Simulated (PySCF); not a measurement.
A species of formula C5H8O has this rotational fingerprint, computed with B3LYP/def2-SVPD in PySCF (dipole) on a GFN2-xTB geometry, gas phase:

- Rotational constants: A = 4986, B = 3469, C = 2099 MHz
- Dipole components: |μa| = 1.92 D, |μb| = 2.51 D, |μc| = 0.03 D
- Inertial defect: -6.29 u·Å²
- κ: -0.05

Question: Which structure is it? (One computed conformer of each.)
A. `[CH3:1][C:2](=[O:3])[CH:4]1[CH2:5][CH2:6]1` with C1–C2–C4–C5 -146°
B. `[CH2:1]1[CH2:2][C@@H:3]2[O:4][C@@H:5]2[CH2:6]1` with C6–C1–C2–C3 30°, C1–C2–C3–O4 45°, C2–C3–O4–C5 -98°, C3–O4–C5–C6 98°
C. `[CH2:1]=[C:2]([CH3:3])[C:4]([CH3:5])=[O:6]` with C1–C2–C4–C5 -179° (isopropenyl methyl ketone)

Answer: C. It is C=C(C)C(C)=O, an asymmetric top. The candidates at the same level (rigid rotor, commonest isotopes):

| SMILES | A (MHz) | B (MHz) | C (MHz) | μa (D) | μb (D) | μc (D) | Δ (u·Å²) | point group | rotor |
| --- | --- | --- | --- | --- | --- | --- | --- | --- | --- |
| C1C[C@@H]2O[C@@H]2C1 | 5826 | 4598 | 3268 | 1.17 | 0.00 | 1.58 | -42.02 | Cs | asymmetric top |
| C=C(C)C(C)=O | 4986 | 3469 | 2099 | 1.92 | 2.51 | 0.03 | -6.29 | – | asymmetric top |
| CC(=O)C1CC1 | 7168 | 2656 | 2313 | 0.70 | 2.95 | 0.00 | -42.27 | Cs | asymmetric top |

`C1C[C@@H]2O[C@@H]2C1` has C 56 % too high; `CC(=O)C1CC1` has A 44 % too high. No structure here is proved a minimum.

Cost: 3 timed runs behind this (TDDFT B3LYP/def2-SVPD; inputs of 14 atoms) needed 21 to 48 s of wall time each, on one thread (processor not recorded).
